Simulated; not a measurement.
**Molecular dynamics of CLiO, charge +1**

The input (input.yaml):

```yaml
crystal:
  periodic: [false, false, false]
  atoms:
    - { symbol: Li, position_ang: [-1.252917, 1.199407, -0.551444] }
    - { symbol: C, position_ang: [0.237021, -0.227073, 0.104306] }
    - { symbol: O, position_ang: [1.015896, -0.972334, 0.447138] }
total_charge: 1
basis:
  gaussian: { orbitals: def2-SVP }
hamiltonian:
  xc: pbe
md:
  timestep: 8.0
  n_steps: 120
  ensemble: nvt_langevin
  temperature: 300.0
  initial_velocities: maxwell_boltzmann
  seed: 252044
  friction: 0.001
scf:
  lower_state_search: "off"
```

Run as:

```bash
$ dft run input.yaml --threads 1 --pin off --max-ram 2048MiB --backend cpu --events-out ev --progress --plain --runs-dir out
```

It starts from a relaxed structure.

Output, in part (one step line in 3, the closing report, with atoms numbered from 0):

```
md step     0: t =     0.00 fs  T =   200.0 K  F+E_penalty+E_count = -3275.76758823 eV  E_kin = 0.077556 eV  (14 SCF iters)
md step     3: t =    24.00 fs  T = 63685136.6 K  F+E_penalty+E_count = -3042.20581124 eV  E_kin = 24695.822083 eV  (33 SCF iters)
md step     6: t =    48.00 fs  T = 245784951.1 K  F+E_penalty+E_count = -3260.07783499 eV  E_kin = 95310.487544 eV  (16 SCF iters)
md step     9: t =    72.00 fs  T = 234221305.9 K  F+E_penalty+E_count = -3260.07938004 eV  E_kin = 90826.337269 eV  (15 SCF iters)
md step    12: t =    96.00 fs  T = 223231251.8 K  F+E_penalty+E_count = -3260.07989269 eV  E_kin = 86564.614121 eV  (15 SCF iters)
md step    15: t =   120.00 fs  T = 212785793.2 K  F+E_penalty+E_count = -3260.08014853 eV  E_kin = 82514.074224 eV  (14 SCF iters)
md step    18: t =   144.00 fs  T = 202826292.6 K  F+E_penalty+E_count = -3260.08030187 eV  E_kin = 78651.979091 eV  (9 SCF iters)
md step    21: t =   168.00 fs  T = 193324479.1 K  F+E_penalty+E_count = -3260.08040411 eV  E_kin = 74967.365891 eV  (9 SCF iters)
md step    24: t =   192.00 fs  T = 184198262.6 K  F+E_penalty+E_count = -3260.08047714 eV  E_kin = 71428.401665 eV  (9 SCF iters)
md step    27: t =   216.00 fs  T = 175588217.6 K  F+E_penalty+E_count = -3260.08053191 eV  E_kin = 68089.598467 eV  (9 SCF iters)
md step    30: t =   240.00 fs  T = 167427139.8 K  F+E_penalty+E_count = -3260.08057454 eV  E_kin = 64924.895727 eV  (9 SCF iters)
md step    33: t =   264.00 fs  T = 159593810.5 K  F+E_penalty+E_count = -3260.08060859 eV  E_kin = 61887.287323 eV  (8 SCF iters)
md step    36: t =   288.00 fs  T = 152113759.5 K  F+E_penalty+E_count = -3260.08063644 eV  E_kin = 58986.673167 eV  (8 SCF iters)
md step    39: t =   312.00 fs  T = 144985759.7 K  F+E_penalty+E_count = -3260.08065959 eV  E_kin = 56222.577426 eV  (8 SCF iters)
md step    42: t =   336.00 fs  T = 138198674.3 K  F+E_penalty+E_count = -3260.08067913 eV  E_kin = 53590.681474 eV  (8 SCF iters)
md step    45: t =   360.00 fs  T = 131692449.8 K  F+E_penalty+E_count = -3260.08069587 eV  E_kin = 51067.697761 eV  (8 SCF iters)
md step    48: t =   384.00 fs  T = 125498322.5 K  F+E_penalty+E_count = -3260.08071035 eV  E_kin = 48665.739079 eV  (8 SCF iters)
md step    51: t =   408.00 fs  T = 119655803.4 K  F+E_penalty+E_count = -3260.08072301 eV  E_kin = 46400.127069 eV  (8 SCF iters)
md step    54: t =   432.00 fs  T = 114049582.0 K  F+E_penalty+E_count = -3260.08073416 eV  E_kin = 44226.146549 eV  (8 SCF iters)
md step    57: t =   456.00 fs  T = 108683216.7 K  F+E_penalty+E_count = -3260.08074406 eV  E_kin = 42145.177425 eV  (8 SCF iters)
md step    60: t =   480.00 fs  T = 103594238.6 K  F+E_penalty+E_count = -3260.08075291 eV  E_kin = 40171.773526 eV  (8 SCF iters)
md step    63: t =   504.00 fs  T = 98693967.1 K  F+E_penalty+E_count = -3260.08076085 eV  E_kin = 38271.546232 eV  (7 SCF iters)
md step    66: t =   528.00 fs  T = 94082770.0 K  F+E_penalty+E_count = -3260.08076803 eV  E_kin = 36483.416261 eV  (7 SCF iters)
md step    69: t =   552.00 fs  T = 89674783.0 K  F+E_penalty+E_count = -3260.08077454 eV  E_kin = 34774.087060 eV  (7 SCF iters)
md step    72: t =   576.00 fs  T = 85457425.2 K  F+E_penalty+E_count = -3260.08078048 eV  E_kin = 33138.680087 eV  (7 SCF iters)
md step    75: t =   600.00 fs  T = 81421219.2 K  F+E_penalty+E_count = -3260.08078591 eV  E_kin = 31573.520106 eV  (7 SCF iters)
md step    78: t =   624.00 fs  T = 77603775.3 K  F+E_penalty+E_count = -3260.08079090 eV  E_kin = 30093.191721 eV  (7 SCF iters)
md step    81: t =   648.00 fs  T = 73972636.2 K  F+E_penalty+E_count = -3260.08079549 eV  E_kin = 28685.108612 eV  (7 SCF iters)
md step    84: t =   672.00 fs  T = 70482155.4 K  F+E_penalty+E_count = -3260.08079973 eV  E_kin = 27331.569990 eV  (7 SCF iters)
md step    87: t =   696.00 fs  T = 67179374.3 K  F+E_penalty+E_count = -3260.08080366 eV  E_kin = 26050.817570 eV  (7 SCF iters)
md step    90: t =   720.00 fs  T = 64049713.7 K  F+E_penalty+E_count = -3260.08080732 eV  E_kin = 24837.197757 eV  (7 SCF iters)
md step    93: t =   744.00 fs  T = 61042145.5 K  F+E_penalty+E_count = -3260.08081073 eV  E_kin = 23670.923004 eV  (7 SCF iters)
md step    96: t =   768.00 fs  T = 58187500.5 K  F+E_penalty+E_count = -3260.08081391 eV  E_kin = 22563.948762 eV  (7 SCF iters)
md step    99: t =   792.00 fs  T = 55430086.0 K  F+E_penalty+E_count = -3260.08081689 eV  E_kin = 21494.678582 eV  (7 SCF iters)
md step   102: t =   816.00 fs  T = 52828225.0 K  F+E_penalty+E_count = -3260.08081968 eV  E_kin = 20485.728934 eV  (7 SCF iters)
md step   105: t =   840.00 fs  T = 50333236.3 K  F+E_penalty+E_count = -3260.08082230 eV  E_kin = 19518.222228 eV  (7 SCF iters)
md step   108: t =   864.00 fs  T = 47963055.8 K  F+E_penalty+E_count = -3260.08082476 eV  E_kin = 18599.113619 eV  (7 SCF iters)
md step   111: t =   888.00 fs  T = 45733053.6 K  F+E_penalty+E_count = -3260.08082707 eV  E_kin = 17734.363387 eV  (7 SCF iters)
md step   114: t =   912.00 fs  T = 43615180.3 K  F+E_penalty+E_count = -3260.08082926 eV  E_kin = 16913.094495 eV  (7 SCF iters)
md step   117: t =   936.00 fs  T = 41562318.4 K  F+E_penalty+E_count = -3260.08083133 eV  E_kin = 16117.035701 eV  (6 SCF iters)
md step   120: t =   960.00 fs  T = 39585326.0 K  F+E_penalty+E_count = -3260.08083328 eV  E_kin = 15350.397595 eV  (6 SCF iters)
Total energy: -3260.08088107 eV, -119.8057626170 hartree
Atom 0 at     9.633182     0.596546   -14.951327 Å, force     0.000000    -0.000000     0.000000 eV/Å
Atom 1 at -3238.539536  4251.372308 -2315.213814 Å, force    -0.000000     0.000000    -0.000000 eV/Å
Atom 2 at  2427.672573 -3185.930624  1741.807072 Å, force    -0.000000     0.000000    -0.000000 eV/Å
Dipole moment:  -793.868040  1051.268923  -586.989653 e Å
```

All steps were run. The temperature shot up to 2.5e+08 K, far beyond the bath's, so the integration failed: the time step of 8 fs is too long for the fastest motions that this run met, and the later frames carry no physical meaning.

Parted: Li1–C2 2.16 → 5823.31 Å, C2–O3 1.13 → 10192.10 Å. It ends as C + Li + O (total charge +1). Pairs count as bonded within 1.25 times the sum of covalent radii (0.12 Å more for H–H).

Last frame:

```xyz
3
Properties=species:S:1:pos:R:3
Li 9.633 0.597 -14.951
C -3238.539 4251.372 -2315.214
O 2427.673 -3185.931 1741.807
```

Run time: 2.4 min on 1 CPU thread of a shared host.
